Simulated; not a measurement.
The input, for the program:

```yaml
crystal:
  periodic: [false, false, false]
  atoms:
    - {symbol: C, position_ang: [0.000000, 0.000000, 0.818000]}
    - {symbol: C, position_ang: [0.000000, 0.000000, -0.401200]}
    - {symbol: Ge, position_ang: [0.000000, 0.000000, -2.301300]}
    - {symbol: H, position_ang: [0.000000, 0.000000, 1.884500]}
basis:
  gaussian: {orbitals: cc-pVTZ}
total_charge: 1
magnetization: {spin_polarized: true, initial_magnetization: 2}
hamiltonian: {xc: {name: B97M-V}}
```

```sh
$ dft run in.yaml --threads 2 --pin off --events-out ev --progress --plain --max-ram 15360MiB --backend cuda --devices 0, --max-vram 18GiB
```

(1) Roughly how long does this take on 2 threads of AMD EPYC 7R13 with a shared H100 80 GB, shared host, and how much host memory?

```
  # Of w^i u^j: cxij and so on, Table III.
  gx(w, u) = cx00 + cx01*u + cx02*u^2 + (cx10 + cx11*u)*w
  gss(w, u) = css00 + css02*u^2 + css10*w + (css32*w^3 + css42*w^4)*u^2
  gos(w, u) = cos00 + cos01*u + cos03*u^3 + cos10*w + cos32*w^3*u^2
      + integral(e_c_pw_mod_opposite_spin*gos(b97_w_opposite, b97_u_opposite)) + vv10(b, c)
745 factors; their error is unknown
mean field evaluation 1: about -58554.5191 eV, gradient 6.6e1 eV
mean field evaluation 2: about -58307.0685 eV, gradient 1.5e2 eV
mean field evaluation 4: about -58579.0118 eV, gradient 2.9e1 eV
mean field evaluation 8: about -58585.8209 eV, gradient 2.2e0 eV
mean field evaluation 16: about -58585.8566 eV, gradient 3.0e-3 eV
mean field evaluation 32: about -58585.8313 eV, gradient 1.7e0 eV
mean field evaluation 64: about -58583.3888 eV, gradient 1.7e1 eV
mean field evaluation 96: about -58583.2379 eV, gradient 1.7e1 eV
mean field evaluation 128: about -58585.5893 eV, gradient 2.0e-1 eV
mean field evaluation 160: about -58585.8493 eV, gradient 8.3e-1 eV
mean field evaluation 192: about -58585.8605 eV, gradient 3.2e-1 eV
mean field -58585.86016489 eV, -2152.9906501373 hartree, gradient 4.6e-6 eV, S^2 2.006952; 15 other end points of the search recorded, 0 dependent functions left out
reference -58585.86021353 eV, -2152.9906519249 hartree; 23, 21 occupied and 94, 96 virtual orbitals, 745 factors
Total energy: -58585.86021353 eV, -2152.9906519249 hartree
```

Answers

(1) 26 s wall and 0.87 GiB.
